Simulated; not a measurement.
Abstraction of Cl: C4H9Cl + SiH2(CH3) → C4H9 + SiH2(CH3)Cl

Species: C4H9Cl (2-chlorobutane) `CCC(C)Cl`, singlet; SiH2(CH3), doublet; C4H9 (2-butyl radical) `C[CH]CC`, doublet; SiH2(CH3)Cl ((chlorosilyl)methane), singlet. A radical takes Cl: the energy is the difference in strength between the C–Cl bond broken and the Si–Cl bond made.

Shapes, held fixed at every level: PBE0-D4/def2-TZVP. Flexible molecules stand in one conformer, not always the lowest. Programs: an electronic-structure code. The zero-point and thermal change to 298 K, harmonic and unscaled (PBE0-D4/def2-TZVP), is -4.9 kJ/mol.

```
               level                    kind  ΔH(298 K) (kJ/mol)  less CCSD(T)/CBS estimate core time (sum over the molecules)
        MP2/def2-SVP     perturbation theory               -91.1                      +20.5                                  –
 B3LYP-D4/def2-TZVPP           global hybrid              -117.2                       -5.6                               66 s
 BHLYP-D4/def2-TZVPP           global hybrid              -128.1                      -16.5                               50 s
  PBE0-D4/def2-TZVPP           global hybrid              -111.5                       +0.1                               44 s
  wB97X-V/def2-TZVPP  range-separated hybrid              -116.6                       -5.0                            1.9 min
   B2PLYP/def2-TZVPP           double hybrid              -117.8                       -6.2                               72 s
CCSD(T)/CBS estimate   coupled cluster or CI              -111.6                        0.0                                2 h
```

The highest level, CCSD(T)/CBS estimate, gives ΔH(298 K) = -111.6 kJ/mol; the levels span -128.1 to -91.1. The column of differences is taken from that level and isn't an error. No measured value is set beside it here. Open shells run unrestricted. The CBS estimate extrapolates MP2 from def2-TZVPP and def2-QZVPP and adds CCSD(T) − MP2 in the triple-zeta set, cores frozen. Core time is wall time times threads, on shared x86 and Arm servers, and rough.

Timing: 28 of the runs behind this (inputs of 7 to 14 atoms) took 1.2 s to 3.1 min of wall time each (median 5.8 s), on 2 to 4 threads of Arm Neoverse V1 or Arm Neoverse V2 (where recorded). For example: PBE0-D4/def2-TZVPP single point (4 runs), 3.1 to 4.7 s each; BHLYP-D4/def2-TZVPP single point (4 runs), 3.2 to 6 s each; CCSD(T)/def2-SVP single point (4 runs), 1.2 to 15 s each; B3LYP-D4/def2-TZVPP single point (4 runs), 4.1 to 6.5 s each; wB97X-V/def2-TZVPP single point (4 runs), 8 to 12 s each; PBE0-D4/def2-TZVP vibrational analysis (4 runs), 69 s to 3.1 min each. This isn't a like-for-like benchmark. Some hosts were shared, and the program was a development build.
